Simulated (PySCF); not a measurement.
These compounds are isomers of formula C4H5B.

A. Borole (SMILES C1=CC=CB1)
B. SMILES C(C#CB)=C
C. SMILES C#CBC=C

Spectrum 1. 1H NMR (300 MHz, computed): δ 7.23 (m, 1H), 7.19 (m, 1H), 6.82 (m, 1H), 6.12 (br, 1H), 4.46 (s, 1H). 13C{1H} NMR (computed): δ 159.3 (CH2), 150.3 (CH), 127.2 (CH), 96.8 (C).

Spectrum 2. 1H NMR (300 MHz, computed): δ 7.01 (br, 1H), 6.57 (m, 2H), 5.55 (m, 2H). 13C{1H} NMR (computed): δ 169.0 (CH), 134.1 (CH).

Spectrum 3. 1H NMR (300 MHz, computed): δ 6.71 (br, 2H), 6.50 (m, 1H), 6.48 (m, 1H), 6.35 (m, 1H). 13C{1H} NMR (computed): δ 151.0 (C), 150.2 (CH2), 126.8 (CH), 111.9 (C).

Isolated molecule, one averaged value for each set of equivalent atoms, non-relativistic, a single conformation. PBE0-D3(BJ)/def2-SVP geometry; couplings computed with B3LYP/pcJ-1 (spin–dipole term left out of most H,H and C,H couplings); PBE0/pcSseg-1 with gauge-including orbitals; PySCF.

Chemical shifts δ = σref − σ; TMS for 1H and 13C, all at this level. Multiplet labels drop J under 1 Hz and among equivalent protons, and merge close values. Unscaled 3J(H,H) run several per cent high. Where no couplings were computed, multiplicities follow the n + 1 count of equivalent neighbours, and m marks all less simple cases (inequivalent or close neighbours, rings, F or P nearby). Vicinal couplings that depend on rotamer populations or ring flexing (ring, CH–CH, X–H and H–F types) are those of the one conformer. Couplings to H on boron are left out. Carbons bonded to boron are broad in practice. Shifts are as computed. Against solution values, carbons near 30 ppm lie about +2 ppm off and those near 130 ppm about +5 ppm. Of 1211 compounds with measured shifts, 218 miss one by over three times the rms of a fit or turn the order of signals round; such compounds aren't used in these exercises.

Task: Which spectrum belongs to which compound?

Result: 1–C, 2–A, 3–B.

- Spectrum 1 (C): 4 13C signals; δC 159.3 is a terminal =CH2 carbon; δC 150.3 is an alkene CH.
- Spectrum 2 (A): 2 13C signals; δC 134.1 is an alkene CH; δH 6.57 is the hydrogen on an alkene CH.
- Spectrum 3 (B): 4 13C signals; δC 150.2 is a terminal =CH2 carbon; δC 126.8 is an alkene CH.

Wall times with 10 atoms in the input: PBE0/pcSseg-1 NMR shielding (3 runs), 4.6 to 9.8 s each; B3LYP/pcJ-1 indirect spin-spin coupling (2 runs), 15 to 20 s each. They ran on one thread (processor not recorded). Each time covers all that its run computed.
